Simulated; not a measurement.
System: chalcopyrite AgGaSe2. Method: PBEsol-D3(BJ) (plane waves, PAW).

Settings: plane-wave cutoff 520 eV, 8×8×8 k mesh, Fermi–Dirac smearing 0.01 eV, no spin polarisation, scalar-relativistic PAW data made under PBE.

Energies at three volumes about the minimum:

```tsv
V (Å³/atom)	E − E_lowest (meV/atom)
23.038	2.03
23.509	0.00
23.979	1.86
```

### Question
Fit a parabola by hand: where is the minimum, and what is the bulk modulus?

### Answer
Slopes: (0.00 − 2.03)/(23.509 − 23.038) = -4.310 and (1.86 − 0.00)/(23.979 − 23.509) = 3.957 meV/Å³. Curvature E″ = 2 × (3.957 − (-4.310))/(23.979 − 23.038) = 17.571 meV/Å⁶. From the middle of the first interval, the slope vanishes at V0 = 23.2735 − (-4.310)/17.571 = 23.519 Å³/atom. B = V0 E″ = 23.519 × 17.571 meV/Å³ × 0.1602 GPa per meV/Å³ = 66.2 GPa. The full Birch–Murnaghan fit to all volumes gives V0 = 23.510 Å³/atom and B0 = 66.0 GPa.

Shape and atoms are relaxed at each volume.

The program is a quantum-chemistry and plane-wave code.
